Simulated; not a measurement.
Reaction: CH2O (SMILES C=O) → CH2O (parent SMILES C=O, triplet)
Each species at its own B3LYP-D3(BJ)/def2-TZVP minimum.

Total energies in hartree. UHF or UKS for unpaired electrons; spin-orbit terms are left out. Correlated methods leave the cores frozen. No relativity. The spin of CH2O (parent SMILES C=O, triplet) was assumed, and the state is the lowest solution found for it.

| species | HF/cc-pVTZ | CCSD(T)/cc-pVTZ | HF/cc-pVQZ | CCSD(T)/cc-pVQZ | CCSDT(Q)/cc-pVTZ |
|---|---|---|---|---|---|
| 1: CH2O (formaldehyde, SMILES C=O) | -113.91209 | -114.33369 | -113.92111 | -114.36890 | -114.33486 |
| 2: CH2O (parent SMILES C=O, triplet) | -113.83908 | -114.21685 | -113.84782 | -114.25074 | -114.21844 |

**Question.** Work out the adiabatic triplet-singlet gap (0 K, harmonic B3LYP-D3(BJ) zero-point energies) in kcal/mol: take Hartree-Fock from cc-pVQZ, extrapolate the CCSD(T) correlation energy as X^-3 (X = 3, 4), and add CCSDT(Q) - CCSD(T) in cc-pVTZ. The further terms named in the bracket sum to -0.00344 hartree. 1 hartree = 627.51 kcal/mol.

**Answer.** 
Species 1: correlation (64·(-0.44779) - 27·(-0.42160))/37 = -0.46690; step -0.00117; E1 = -113.92111 + (-0.46690) + (-0.00117) = -114.38918
Species 2: correlation (64·(-0.40292) - 27·(-0.37777))/37 = -0.42127; step -0.00159; E2 = -113.84782 + (-0.42127) + (-0.00159) = -114.27068
-1·E1 +1·E2 -0.00344 = 0.11506 hartree = 72.2 kcal/mol.
